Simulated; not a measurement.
Program: an electronic-structure code.

input.yaml

```yaml
crystal:
  periodic: [false, false, false]
  atoms:
    - { symbol: B, position_ang: [-0.192406, 0.040076, 0.17659] }
    - { symbol: H, position_ang: [-0.44011, 0.344224, 1.326339] }
    - { symbol: H, position_ang: [0.920045, 0.326907, -0.205689] }
    - { symbol: C, position_ang: [-1.389144, 0.094635, -0.878569] }
    - { symbol: H, position_ang: [-2.31386, -0.366506, -0.515381] }
    - { symbol: H, position_ang: [-1.623763, 1.146993, -1.073967] }
    - { symbol: H, position_ang: [-1.133826, -0.36159, -1.838497] }
    - { symbol: O, position_ang: [0.085547, -1.787691, 0.406382] }
    - { symbol: H, position_ang: [-0.628392, -2.193535, 0.880741] }
    - { symbol: H, position_ang: [0.875708, -1.931012, 0.910549] }
basis:
  gaussian: { orbitals: def2-SVP }
hamiltonian:
  xc: hf
neb:
  order_check: false
  images: 7
  f_tol: 0.05
  max_iterations: 8
  optimiser: bfgs
  climbing: true
  final_atoms:
    - { symbol: B, position_ang: [-0.08116871, -0.41533198, -0.8501016] }
    - { symbol: H, position_ang: [0.41225924, -0.89585017, 3.5751635] }
    - { symbol: H, position_ang: [0.90590562, 0.1184714, -1.28473799] }
    - { symbol: C, position_ang: [-1.52371452, 0.08130261, -1.27135752] }
    - { symbol: H, position_ang: [-2.34502948, -0.50146645, -0.84514824] }
    - { symbol: H, position_ang: [-1.65338913, 1.12512695, -0.96704172] }
    - { symbol: H, position_ang: [-1.62245286, 0.06900796, -2.36101358] }
    - { symbol: O, position_ang: [0.13289573, -1.43569662, 0.00364395] }
    - { symbol: H, position_ang: [-0.64997887, -1.84710805, 0.33527869] }
    - { symbol: H, position_ang: [0.58447199, -0.98595465, 2.85381252] }
  initial_path: idpp
```

Run as:

```bash
$ dft run input.yaml --threads 1 --pin off --max-ram 2048MiB --backend cpu --events-out ev --progress --plain --runs-dir out
```

Problem. Does this input run?

Solution. The program refused the input.

```
Error: YAML parse error: error: line 23 column 14: unknown variant `bfgs`, expected one of quadratic_models, fire, lbfgs
  --> <input>:23:14
   |
21 |   f_tol: 0.05
22 |   max_iterations: 8
23 |   optimiser: bfgs
   |              ^ unknown variant `bfgs`, expected one of quadratic_models, fire, lbfgs
24 |   climbing: true
25 |   final_atoms:
```

Timing: the run behind this (10 atoms in its input) lasted 0.02 s of wall time on one thread of Arm Neoverse V1. The host was shared with other jobs. The program was a development build.
